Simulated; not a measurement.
**Energy profile**

The step: CH₃NO₂ ([NH2][C]([O])[OH]) + HF → CH₃NO₂ ([NH2][C]([O])[OH]) + HF; bonds formed: H1–F7, O5–H6; bonds broken: H1–O2, H6–F7 (atoms numbered as in the saddle structure below).

H1  (-0.174, 0.392, -1.597)
O2  (-0.288, -0.544, -1.001)
C3  (-0.008, -0.171, 0.188)
N4  (-0.049, -1.068, 1.170)
O5  (0.311, 1.034, 0.464)
H6  (0.264, 1.545, -0.526)
F7  (0.075, 1.616, -1.771)
H8  (0.169, -0.786, 2.107)
H9  (-0.298, -2.017, 0.964)
(Å)

Electronic energies by CCSD(T) at an estimated basis limit (MP2 extrapolated from triple and quadruple zeta, plus CCSD(T) − MP2 in triple zeta), on PBE0-D4/def2-TZVP structures; CH4FNO2, closed shell; no counterpoise correction. Basis: def2-TZVPP and def2-QZVPP; cores frozen in the correlated methods. Extrapolation: Hartree–Fock as exp(−7.88 √X), correlation as X^−2.97.

Problem. Give the profile in kcal/mol, counted from the separated reactants. (Judge from chemistry; the value comes from the calculation.)

Solution. The calculation gives:
```json
{"point": "separated: CH3NO2 (linked as [NH2][C]([O])[OH]; H1, O2, C3, N4, O5, H8, H9; singlet) + HF (H6, F7; singlet)", "kcal/mol": "0.00"}
{"point": "start structure", "kcal/mol": "-13.19"}
{"point": "saddle", "kcal/mol": "-4.94"}
{"point": "end structure", "kcal/mol": "-13.19"}
{"point": "separated: HF (H1, F7; singlet) + CH3NO2 (linked as [NH2][C]([O])[OH]; O2, C3, N4, O5, H6, H8, H9; singlet)", "kcal/mol": "0.00"}
```
The saddle lies below the separated reactants: the barrier is submerged.

The T1 diagnostic stays at or below 0.015.

For scale, one of the runs: CCSD(T)/def2-TZVPP, 211 basis functions, launched by `dft run in.yaml --threads 4 --pin off --events-out ev --progress --plain --max-ram 9574MiB`. Time: 110 s of wall clock on 4 CPU threads of an Arm Neoverse V1; the host was shared. Peak host memory: 3.4 GiB.
